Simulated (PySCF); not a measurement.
# OsOF5 radical: EPR parameters, part 2 of 2

PySCF 2.14.0. Atoms count from 0. The steps go on from the part before.

### Step 6. EPR parameters: BHandHLYP/pcH-1 Os:dyall-v2z (BHandHLYP), spin–orbit

The job: settings as JSON, then the geometry in Å.

```
{"job": {"kind": "hepr", "xc": "BHandHLYP", "basis": {"default": "pcH-1", "Os": "dyall-v2z"}, "rel": "so"}, "charge": 0, "multiplicity": 2}
O      0.407146    -0.480518    -1.669447
Os     0.031860    -0.034161    -0.114885
F      1.625520     0.851880     0.184409
F     -0.746570     1.570957    -0.597245
F      0.748654    -1.556285     0.650258
F     -0.397955     0.453409     1.627406
F     -1.634325    -0.834495    -0.130751
```

With the program's defaults for keys left out, this is: BHandHLYP/pcH-1 Os:dyall-v2z EPR parameters from three collinear SCF solutions, X2C with spin-orbit coupling, screened-nuclear two-electron part, Gaussian nuclei, gas phase.

Output:

```text
spin-free SCF
start: lowest of 4 solutions in x2c-SVPall, at 0.0000 0.0000 0.0000 0.0000 Eh above it
final grid: 85000 points
cycle   1  E = -17829.9619668688  dE = -1.180e+00  |g| = 1.943e-01  |ddm| = 1.156e+00
cycle   2  E = -17829.9465073786  dE =  1.546e-02  |g| = 3.290e-01  |ddm| = 1.645e-01
cycle   3  E = -17829.9656237585  dE = -1.912e-02  |g| = 8.242e-02  |ddm| = 1.519e-01
cycle   4  E = -17829.9664859088  dE = -8.622e-04  |g| = 5.442e-02  |ddm| = 5.377e-02
cycle   5  E = -17829.9675072890  dE = -1.021e-03  |g| = 6.971e-03  |ddm| = 2.672e-02
cycle   6  E = -17829.9675284815  dE = -2.119e-05  |g| = 3.032e-03  |ddm| = 4.597e-03
cycle   7  E = -17829.9675366239  dE = -8.142e-06  |g| = 2.498e-03  |ddm| = 2.986e-03
cycle   8  E = -17829.9675448389  dE = -8.215e-06  |g| = 1.568e-03  |ddm| = 2.951e-03
cycle   9  E = -17829.9675605060  dE = -1.567e-05  |g| = 1.215e-03  |ddm| = 7.416e-03
cycle  10  E = -17829.9675671149  dE = -6.609e-06  |g| = 9.033e-04  |ddm| = 4.081e-03
cycle  11  E = -17829.9675769738  dE = -9.859e-06  |g| = 3.655e-04  |ddm| = 9.931e-03
cycle  12  E = -17829.9675786846  dE = -1.711e-06  |g| = 1.255e-04  |ddm| = 5.069e-03
cycle  13  E = -17829.9675787578  dE = -7.317e-08  |g| = 7.191e-05  |ddm| = 1.047e-03
cycle  14  E = -17829.9675787602  dE = -2.397e-09  |g| = 4.834e-05  |ddm| = 7.674e-05
converged SCF energy = -17829.9675787602
two-component SCF, magnetisation along principal axis 1
cycle   1  E = -17821.3598938673  dE = -1.782e+04  |FDS-SDF| = 4.739e+02
cycle   2  E = -17844.3595295721  dE = -2.300e+01  |FDS-SDF| = 2.839e+00
cycle   3  E = -17844.3740370139  dE = -1.451e-02  |FDS-SDF| = 1.151e-01
cycle   4  E = -17844.3749223372  dE = -8.853e-04  |FDS-SDF| = 9.683e-02
cycle   5  E = -17844.3753993862  dE = -4.770e-04  |FDS-SDF| = 2.715e-02
cycle   6  E = -17844.3758087873  dE = -4.094e-04  |FDS-SDF| = 1.810e-02
cycle   7  E = -17844.3761166604  dE = -3.079e-04  |FDS-SDF| = 1.369e-02
cycle   8  E = -17844.3764809305  dE = -3.643e-04  |FDS-SDF| = 7.696e-03
cycle   9  E = -17844.3766072628  dE = -1.263e-04  |FDS-SDF| = 6.069e-03
cycle  10  E = -17844.3766900073  dE = -8.274e-05  |FDS-SDF| = 4.342e-03
cycle  11  E = -17844.3767684942  dE = -7.849e-05  |FDS-SDF| = 2.162e-03
cycle  12  E = -17844.3767822405  dE = -1.375e-05  |FDS-SDF| = 1.462e-03
cycle  13  E = -17844.3767887971  dE = -6.557e-06  |FDS-SDF| = 9.276e-04
cycle  14  E = -17844.3767909938  dE = -2.197e-06  |FDS-SDF| = 6.295e-04
cycle  15  E = -17844.3767917152  dE = -7.214e-07  |FDS-SDF| = 4.953e-04
cycle  16  E = -17844.3767922740  dE = -5.588e-07  |FDS-SDF| = 4.013e-04
cycle  17  E = -17844.3767925414  dE = -2.674e-07  |FDS-SDF| = 3.167e-04
cycle  18  E = -17844.3767927551  dE = -2.137e-07  |FDS-SDF| = 2.178e-04
cycle  19  E = -17844.3767928515  dE = -9.641e-08  |FDS-SDF| = 1.712e-04
cycle  20  E = -17844.3767929032  dE = -5.176e-08  |FDS-SDF| = 1.206e-04
cycle  21  E = -17844.3767929306  dE = -2.731e-08  |FDS-SDF| = 1.000e-04
cycle  22  E = -17844.3767929546  dE = -2.408e-08  |FDS-SDF| = 8.325e-05
converged, E = -17844.3767929546
two-component SCF, magnetisation along principal axis 2
cycle   1  E = -17821.3598938674  dE = -1.782e+04  |FDS-SDF| = 4.739e+02
cycle   2  E = -17844.3595297517  dE = -2.300e+01  |FDS-SDF| = 2.839e+00
cycle   3  E = -17844.3740373763  dE = -1.451e-02  |FDS-SDF| = 1.151e-01
cycle   4  E = -17844.3749228629  dE = -8.855e-04  |FDS-SDF| = 9.683e-02
cycle   5  E = -17844.3753999898  dE = -4.771e-04  |FDS-SDF| = 2.716e-02
cycle   6  E = -17844.3758095298  dE = -4.095e-04  |FDS-SDF| = 1.810e-02
cycle   7  E = -17844.3761175495  dE = -3.080e-04  |FDS-SDF| = 1.369e-02
cycle   8  E = -17844.3764820618  dE = -3.645e-04  |FDS-SDF| = 7.699e-03
cycle   9  E = -17844.3766085222  dE = -1.265e-04  |FDS-SDF| = 6.072e-03
cycle  10  E = -17844.3766913736  dE = -8.285e-05  |FDS-SDF| = 4.344e-03
cycle  11  E = -17844.3767699686  dE = -7.859e-05  |FDS-SDF| = 2.163e-03
cycle  12  E = -17844.3767837356  dE = -1.377e-05  |FDS-SDF| = 1.463e-03
cycle  13  E = -17844.3767903027  dE = -6.567e-06  |FDS-SDF| = 9.277e-04
cycle  14  E = -17844.3767925013  dE = -2.199e-06  |FDS-SDF| = 6.295e-04
cycle  15  E = -17844.3767932228  dE = -7.215e-07  |FDS-SDF| = 4.952e-04
cycle  16  E = -17844.3767937815  dE = -5.587e-07  |FDS-SDF| = 4.010e-04
cycle  17  E = -17844.3767940487  dE = -2.672e-07  |FDS-SDF| = 3.164e-04
cycle  18  E = -17844.3767942617  dE = -2.130e-07  |FDS-SDF| = 2.173e-04
cycle  19  E = -17844.3767943575  dE = -9.584e-08  |FDS-SDF| = 1.706e-04
cycle  20  E = -17844.3767944088  dE = -5.129e-08  |FDS-SDF| = 1.200e-04
cycle  21  E = -17844.3767944356  dE = -2.682e-08  |FDS-SDF| = 9.941e-05
cycle  22  E = -17844.3767944592  dE = -2.359e-08  |FDS-SDF| = 8.267e-05
converged, E = -17844.3767944592
two-component SCF, magnetisation along principal axis 3
cycle   1  E = -17821.3598938673  dE = -1.782e+04  |FDS-SDF| = 4.739e+02
cycle   2  E = -17844.3595650766  dE = -2.300e+01  |FDS-SDF| = 2.839e+00
cycle   3  E = -17844.3741189668  dE = -1.455e-02  |FDS-SDF| = 1.153e-01
cycle   4  E = -17844.3750497609  dE = -9.308e-04  |FDS-SDF| = 9.705e-02
cycle   5  E = -17844.3755490030  dE = -4.992e-04  |FDS-SDF| = 2.772e-02
cycle   6  E = -17844.3759979942  dE = -4.490e-04  |FDS-SDF| = 1.888e-02
cycle   7  E = -17844.3763479819  dE = -3.500e-04  |FDS-SDF| = 1.448e-02
cycle   8  E = -17844.3767823497  dE = -4.344e-04  |FDS-SDF| = 8.507e-03
cycle   9  E = -17844.3769444315  dE = -1.621e-04  |FDS-SDF| = 6.744e-03
cycle  10  E = -17844.3770544927  dE = -1.101e-04  |FDS-SDF| = 4.754e-03
cycle  11  E = -17844.3771505241  dE = -9.603e-05  |FDS-SDF| = 2.126e-03
cycle  12  E = -17844.3771634932  dE = -1.297e-05  |FDS-SDF| = 1.330e-03
cycle  13  E = -17844.3771681975  dE = -4.704e-06  |FDS-SDF| = 7.248e-04
cycle  14  E = -17844.3771692282  dE = -1.031e-06  |FDS-SDF| = 4.554e-04
cycle  15  E = -17844.3771695011  dE = -2.728e-07  |FDS-SDF| = 3.717e-04
cycle  16  E = -17844.3771696855  dE = -1.844e-07  |FDS-SDF| = 3.087e-04
cycle  17  E = -17844.3771698223  dE = -1.367e-07  |FDS-SDF| = 2.955e-04
cycle  18  E = -17844.3771699991  dE = -1.769e-07  |FDS-SDF| = 2.402e-04
cycle  19  E = -17844.3771701825  dE = -1.833e-07  |FDS-SDF| = 2.112e-04
cycle  20  E = -17844.3771703681  dE = -1.856e-07  |FDS-SDF| = 1.559e-04
cycle  21  E = -17844.3771704678  dE = -9.968e-08  |FDS-SDF| = 1.220e-04
cycle  22  E = -17844.3771705113  dE = -4.352e-08  |FDS-SDF| = 9.657e-05
cycle  23  E = -17844.3771705392  dE = -2.795e-08  |FDS-SDF| = 7.343e-05
converged, E = -17844.3771705392

g tensor 1.64017 1.64037 1.83330   isotropic 1.70461

Hyperfine (MHz)
atom isotope      a_iso        A1        A2        A3
  0    17O       41.98     -64.95      95.32      95.58
  1  187Os     -203.73    -303.44    -153.91    -153.84
  2    19F      205.47    -139.33     301.88     453.87
  3    19F      205.97    -139.26     301.87     455.30
  4    19F      208.24    -138.42     303.32     459.80
  5    19F       17.86     -79.70      66.34      66.95
  6    19F      208.38    -137.83     303.03     459.94

Field gradients (au) and densities at the nuclei (bohr^-3)
atom        Vxx        Vyy        Vzz        centre      nuclear mean
  0 O      0.5818     0.5839    -1.1657        313.207        313.197
  1 Os     0.3013     0.3079    -0.6092    1677069.615    1548018.300
  2 F     -0.8147    -0.8876     1.7024        451.558        451.538
  3 F     -0.8200    -0.8833     1.7033        451.558        451.538
  4 F     -0.8351    -0.8712     1.7063        451.557        451.537
  5 F     -0.4422    -0.4474     0.8896        451.531        451.511
  6 F     -0.8413    -0.8692     1.7105        451.557        451.537
without picture change
  1 Os                          -1.0836                   4325097.104
```

It took 18 min on 1 thread of Intel Xeon Platinum 8488C, shared host; peak memory 1.8 GiB.

Warnings kept with the result: <S^2> over 10 % above the exact value.

From this job:

| quantity | value |
| --- | --- |
| g(iso) | 1.7046 |

### Step 7. What came out

This closing draws on all 2 parts.

| quantity | value |
| --- | --- |
| point group | C4v |
| rotational constants (main isotopes) | 2.11, 2.11, 1.96 GHz |
| g(iso) (step 3, BP86/pcH-1 Os:dyall-v2z (BP86), spin–orbit) | 1.6871 |
| a(iso) (step 3, BP86/pcH-1 Os:dyall-v2z (BP86), spin–orbit) | 187Os Os1 -118.2, 19F F6 37.2, 19F F4 36.8 MHz |
| g(iso) (step 4, PBE/pcH-1 Os:dyall-v2z (PBE), spin–orbit) | 1.6910 |
| a(iso) (step 4, PBE/pcH-1 Os:dyall-v2z (PBE), spin–orbit) | 187Os Os1 -122.5, 19F F6 44.1, 19F F4 43.7 MHz |
| g(iso) (step 5, B3LYP/pcH-1 Os:dyall-v2z (B3LYP), spin–orbit) | 1.6934 |
| a(iso) (step 5, B3LYP/pcH-1 Os:dyall-v2z (B3LYP), spin–orbit) | 187Os Os1 -142.9, 19F F6 88.4, 19F F4 87.9 MHz |
| g(iso) (step 6, BHandHLYP/pcH-1 Os:dyall-v2z (BHandHLYP), spin–orbit) | 1.7046 |
| a(iso) (step 6, BHandHLYP/pcH-1 Os:dyall-v2z (BHandHLYP), spin–orbit) | 187Os Os1 -203.7, 19F F6 208.4, 19F F4 208.2 MHz |

**Reading.** Over 15 steps the energy fell by 0.501 eV; of the close pairs, Os1–F5 changed most, 1.737 to 1.860 Å. No frequency check was run at this level, so the end point may be a saddle. In step 6 the state is spin-contaminated.
